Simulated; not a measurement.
Input file:

```yaml
crystal:
  periodic: [false, false, false]
  atoms:
    - {symbol: Co, position_ang: [0.000000, 0.000000, 0.000000]}
    - {symbol: C, position_ang: [0.000000, 0.000000, 1.609200]}
basis:
  gaussian: {orbitals: def2-TZVPP}
total_charge: 1
magnetization: {spin_polarized: true, initial_magnetization: 4}
correlation: {method: ccsdt_q, electrons: outside_noble_gas}
```

```sh
$ dft run in.yaml --threads 2 --pin off --events-out ev --progress --plain --max-ram 15360MiB --backend cuda --devices 0, --max-vram 18GiB
```

Log:

```
1193 factors; integrals over basis functions are off by at most 2.2e-7 eV
mean field evaluation 1: about -38591.1552 eV, gradient 8.7e1 eV
mean field evaluation 2: about -38591.3670 eV, gradient 8.6e1 eV
mean field evaluation 4: about -38604.3510 eV, gradient 2.1e1 eV
mean field evaluation 8: about -38606.2707 eV, gradient 1.0e0 eV
mean field evaluation 16: about -38606.3217 eV, gradient 5.8e-1 eV
mean field evaluation 32: about -38587.8502 eV, gradient 1.6e2 eV
mean field evaluation 64: about -38584.3525 eV, gradient 1.6e2 eV
mean field evaluation 96: about -38600.9485 eV, gradient 2.0e0 eV
mean field evaluation 128: about -38593.7148 eV, gradient 2.1e-2 eV
mean field evaluation 160: about -38605.5250 eV, gradient 7.1e-1 eV
...
cycle  46  -11.24561742 eV  change    4.2e-6 eV  update   4.2e-6
cycle  47  -11.24561570 eV  change    1.7e-6 eV  update   3.2e-6
cycle  48  -11.24561885 eV  change   -3.2e-6 eV  update   2.3e-6
cycle  49  -11.24562136 eV  change   -2.5e-6 eV  update   1.7e-6
cycle  50  -11.24562503 eV  change   -3.7e-6 eV  update   1.2e-6
cycle  51  -11.24562728 eV  change   -2.2e-6 eV  update   8.0e-7
cycle  52  -11.24562845 eV  change   -1.2e-6 eV  update   6.2e-7
cycle  53  -11.24562991 eV  change   -1.5e-6 eV  update   5.1e-7
cycle  54  -11.24563104 eV  change   -1.1e-6 eV  update   4.0e-7
cycle  55  -11.24563166 eV  change   -6.2e-7 eV  update   3.2e-7
perturbative correction -0.17721946 eV, -0.0065126950 hartree
Total energy: -38618.35501340 eV, -1419.1983702813 hartree
```

Ran on 2 threads of AMD EPYC 7R13 with a shared H100 80 GB, shared host: 41 s wall, 1.1 GiB peak host memory.
